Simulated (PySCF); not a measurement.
Cost of one run: shielding job, `CCC[PH2+]CC`.

Method: GIAO PW91/3-21G NMR shielding, non-relativistic, gas phase (PySCF 2.14.0, density-fitted response routines). Geometry: GFN2-xTB. Work: shieldings, density fitting. The input is one job of a driver script: a line of settings, then coordinates in Å.

Command:
```bash
OMP_NUM_THREADS=1 python probes_run.py task.json out
```

Input:
```
{"job": {"kind": "nmr", "xc": "PW91", "basis": "3-21G", "pop": false}, "charge": 1, "multiplicity": 1}
C      2.588186     0.996995     0.066337
C      2.113372     0.040387     1.150070
C      0.961920    -0.848899     0.664824
P     -0.424915     0.119692     0.011248
C     -1.970118    -0.822014    -0.100145
C     -3.087525     0.044031    -0.681552
H      1.807935     1.720833    -0.181323
H      3.455718     1.551837     0.411379
H      2.870660     0.457018    -0.834689
H      2.935564    -0.606638     1.457425
H      1.796240     0.608476     2.027067
H      1.300325    -1.518365    -0.134368
H      0.576230    -1.470008     1.481357
H     -0.640728     1.222627     0.805268
H     -0.142963     0.626383    -1.234183
H     -2.229117    -1.173513     0.904343
H     -1.790724    -1.703230    -0.725742
H     -3.264169     0.925170    -0.067381
H     -4.010636    -0.528069    -0.720977
H     -2.850404     0.367968    -1.693114
```

Hardware: one thread of an Arm Neoverse V1, no GPU, shared host with 32 logical CPUs at a one-minute load of 10. PySCF's memory limit was set to 1200 MB.

How large is the basis?

86 functions for 58 electrons, with 755 fitting functions; the fitted three-index integrals, 755 × 86 × 87/2 numbers of 8 bytes, come to 22 MiB.

Estimate the wall time.

About 11 s. The SCF took 12 cycles.

Estimate the peak memory.

About 0.46 GiB. Peak memory is the resident size of the whole Python process, interpreter and libraries included.

At this speed, how long would 1000 such jobs take on 64 cores, one job a core?

1000/64 gives 16 rounds of 11 s, about 2.9 min of wall time and 3.1 core-hours, if the jobs don't slow each other.

The SCF part of the output:
```
coarse grid: 15736 points
cycle   1  E = -537.0012351935  dE =  1.853e-01  |g| = 5.406e-01  |ddm| = 3.849e+00
cycle   2  E = -536.9236433512  dE =  7.759e-02  |g| = 7.549e-01  |ddm| = 1.578e+00
cycle   3  E = -537.0844497399  dE = -1.608e-01  |g| = 2.573e-02  |ddm| = 9.253e-01
cycle   4  E = -537.0846176776  dE = -1.679e-04  |g| = 1.524e-02  |ddm| = 7.209e-02
cycle   5  E = -537.0846809397  dE = -6.326e-05  |g| = 3.248e-03  |ddm| = 2.174e-02
cycle   6  E = -537.0846836180  dE = -2.678e-06  |g| = 9.109e-04  |ddm| = 4.682e-03
final grid: 143176 points
cycle   7  E = -537.1146427912  dE = -2.746e-05  |g| = 8.220e-03  |ddm| = 2.670e-02
cycle   8  E = -537.1146249402  dE =  1.785e-05  |g| = 1.158e-02  |ddm| = 2.011e-02
cycle   9  E = -537.1146600170  dE = -3.508e-05  |g| = 3.153e-04  |ddm| = 1.257e-02
cycle  10  E = -537.1146600465  dE = -2.941e-08  |g| = 1.496e-04  |ddm| = 7.007e-04
cycle  11  E = -537.1146600525  dE = -5.988e-09  |g| = 1.970e-05  |ddm| = 1.922e-04
cycle  12  E = -537.1146600526  dE = -1.165e-10  |g| = 3.916e-06  |ddm| = 3.413e-05
converged SCF energy = -537.1146600526
```

On the final grid dE counts from the start density on that grid.

Times come from a shared host and carry two figures at best.
